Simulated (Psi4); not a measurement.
# SiH2O (oxosilane) at TPSS/def2-TZVPP

Aim: the energy change on altering one bond length of SiH2O (oxosilane) at TPSS/def2-TZVPP, from 2 runs. 

Program for the calculation: Psi4 1.11.

2 further runs of the same task are left out: 2 set aside as unsound or not needed.

**1. Starting point**

SiH2O has 4 atoms, charge 0, and is taken as a singlet. As SMILES, `O=[SiH2]`. The shape is that of a PBE0-D4/def2-TZVP optimisation.

Bond lengths: O1–Si2 1.516 Å, Si2–H3 1.485 Å, Si2–H4 1.486 Å. Angles: O1–Si2–H3 124.0°, O1–Si2–H4 124.0°, H3–Si2–H4 111.9°.

**2. The energy at TPSS/def2-TZVPP**

The input, input.inp:

```
memory 2200 mb

molecule molecule1 {
  0 1
  O     -0.283200     0.413500     1.469500
  Si    -0.006700     0.009800     0.034900
  H      0.439900    -1.346000    -0.376200
  H     -0.150000     0.922700    -1.128300
  symmetry c1
}

set reference rks
set puream true
set e_convergence 1e-09
set d_convergence 1e-08
set scf_type pk
set dft_radial_points 99
set dft_spherical_points 590

result, w = energy('tpss/def2-TZVPP', return_wfn=True)
oeprop(w, 'MULLIKEN_CHARGES', 'MAYER_INDICES', 'DIPOLE')
print_variables()
```

Launch:

```bash
$ psi4 input.inp input.out -n 1
```

input.out:

```text
[...]
  Running in c1 symmetry.
[...]
  Nuclear repulsion =   52.484789994440831
[...]
  Multiplicity = 1
[...]
  Nalpha       = 12
  Nbeta        = 12
[...]
    Number of basis functions: 101
[...]
   @RKS iter   1:  -365.65159715687582   -1.33308e-01   9.27254e-03 ADIIS/DIIS
[...]
   @RKS iter  11:  -365.98251321783647   -2.81943e-11   4.53538e-09 DIIS
[...]
    Orbital Energies [Eh]
    ---------------------
    Doubly Occupied:
       1A    -65.710058     2A    -18.855846     3A     -5.147219
       4A     -3.527075     5A     -3.518348     6A     -3.517592
       7A     -0.867297     8A     -0.486046     9A     -0.365100
      10A     -0.314858    11A     -0.289899    12A     -0.252897
[...]
  @RKS Final Energy:  -365.98251321783647
   => Energetics <=
    Nuclear Repulsion Energy =             52.4847899944408312
    One-Electron Energy =                -610.5700553368005785
    Two-Electron Energy =                 222.3949326992119495
    DFT Exchange-Correlation Energy =     -30.2921805746886328
    Empirical Dispersion Energy =           0.0000000000000000
    VV10 Nonlocal Energy =                  0.0000000000000000
    Total Energy =                       -365.9825132178364697
[...]
 Multipole Moments:
 ------------------------------------------------------------------------------------
     Multipole            Electronic (a.u.)      Nuclear  (a.u.)        Total (a.u.)
 ------------------------------------------------------------------------------------
 L = 1.  Multiply by 2.5417464519 to convert [e a0] to [Debye]
 Dipole X            :         -0.2077985            0.4532372            0.2454387
 Dipole Y            :          0.3034514           -0.6618064           -0.3583549
 Dipole Z            :          1.0789204           -2.3521705           -1.2732502
 Magnitude           :                                                    1.3452972
[...]
  Mulliken Charges: (a.u.)
   Center  Symbol    Alpha    Beta     Spin     Total
       1     O     4.24092  4.24092  0.00000 -0.48183
       2    SI     6.67112  6.67112  0.00000  0.65776
       3     H     0.54398  0.54398  0.00000 -0.08796
       4     H     0.54398  0.54398  0.00000 -0.08797
   Total alpha = 12.00000, Total beta = 12.00000, Total charge =  0.00000
  Mayer Bond Indices:
[...]
```

It took 17 s on 1 thread of Intel Xeon 6975P-C (Granite Rapids), shared host; peak memory 1.1 GiB.

**3. The distorted shape: energy and gradient at TPSS/def2-TZVPP**

The input, job.dat:

```
memory 2.2 GB

molecule {
  0 1
  O
  Si 1 r2
  H 2 r3 1 a3
  H 2 r4 3 a4 1 d4

  r2 = 1.515752
  r3 = 1.485479
  a3 = 124.04596
  r4 = 2.674
  a4 = 111.91135
  d4 = -179.99635
  symmetry c1
  no_reorient
  no_com
}

set {
  basis def2-TZVPP
  puream true
  e_convergence 1e-09
  d_convergence 1e-08
  scf_type pk
  dft_radial_points 99
  dft_spherical_points 590
}

e_tot, wfn = gradient('tpss', return_wfn=True)
print_variables()
```

Launch:

```bash
$ psi4 -n 1 job.dat job.out
```

job.out:

```text
[...]
  Running in c1 symmetry.
[...]
  Nuclear repulsion =   49.739065742870970
[...]
  Multiplicity = 1
[...]
  Nalpha       = 12
  Nbeta        = 12
[...]
    Number of basis functions: 101
[...]
   @RKS iter   1:  -365.45206566014565   -7.50473e-02   9.74848e-03 DIIS/ADIIS
[...]
   @RKS iter  15:  -365.86972290945567   -1.38130e-11   2.22898e-09 DIIS
[...]
    Orbital Energies [Eh]
    ---------------------
    Doubly Occupied:
       1A    -65.749688     2A    -18.887919     3A     -5.182621
       4A     -3.561374     5A     -3.555768     6A     -3.552793
       7A     -0.894599     8A     -0.480673     9A     -0.350684
      10A     -0.312733    11A     -0.307595    12A     -0.249643
[...]
  @RKS Final Energy:  -365.86972290945567
   => Energetics <=
    Nuclear Repulsion Energy =             49.7390657428709702
    One-Electron Energy =                -604.4969656248251795
    Two-Electron Energy =                 219.0148780235422805
    DFT Exchange-Correlation Energy =     -30.1267010510437032
    Empirical Dispersion Energy =           0.0000000000000000
    VV10 Nonlocal Energy =                  0.0000000000000000
    Total Energy =                       -365.8697229094556747
[...]
 Multipole Moments:
 ------------------------------------------------------------------------------------
     Multipole            Electronic (a.u.)      Nuclear  (a.u.)        Total (a.u.)
 ------------------------------------------------------------------------------------
 L = 1.  Multiply by 2.5417464519 to convert [e a0] to [Debye]
 Dipole X            :         -0.0001851            0.0001416           -0.0000436
 Dipole Y            :         -1.4865875            0.8822528           -0.6043347
 Dipole Z            :         -2.1574131            3.0811432            0.9237301
 Magnitude           :                                                    1.1038558
[...]
  -Total Gradient:
     Atom            X                  Y                   Z
    ------   -----------------  -----------------  -----------------
       1        0.000000816969     0.000648076176     0.012598038564
       2       -0.000004435139    -0.039635375743    -0.033574662368
       3        0.000000622504     0.001868193105    -0.002810012432
       4        0.000002994287     0.037130108453     0.023789897701
[...]
```

Run time: 26 s. Hardware: 1 thread of Intel Xeon 6975P-C (Granite Rapids), shared host; peak memory 1 GiB.

**4. Outcome**

At TPSS/def2-TZVPP:

| quantity | value |
| --- | --- |
| first shape: total energy | -365.98251 Eh |
| first shape: dipole moment | 3.42 D |
| first shape: HOMO energy | -6.88 eV |
| first shape: LUMO energy | -2.93 eV |
| first shape: HOMO–LUMO gap | 3.95 eV |
| distorted shape: total energy | -365.86972 Eh |
| distorted shape: dipole moment | 2.81 D |
| distorted shape: HOMO energy | -6.79 eV |
| distorted shape: LUMO energy | -4.29 eV |
| distorted shape: HOMO–LUMO gap | 2.50 eV |
| distorted shape: largest force on an atom | 2.671 eV/Å |
| energy change with the Si2–H4 bond stretched from 1.486 to 2.674 Å | 3.069 eV |

**Reading.** One bond (distorted shape) is far stretched, which a spin-restricted single reference describes badly; a broken-symmetry solution may lie lower. With the Si2–H4 bond stretched from 1.486 to 2.674 Å the energy rises by 3.07 eV (296 kJ/mol). The first shape isn't relaxed at this level, so the change isn't measured from a minimum. A restricted reference can't describe the breaking bond well at this length. Mulliken charges (first shape) run from -0.48 on O1 to +0.66 on Si2.
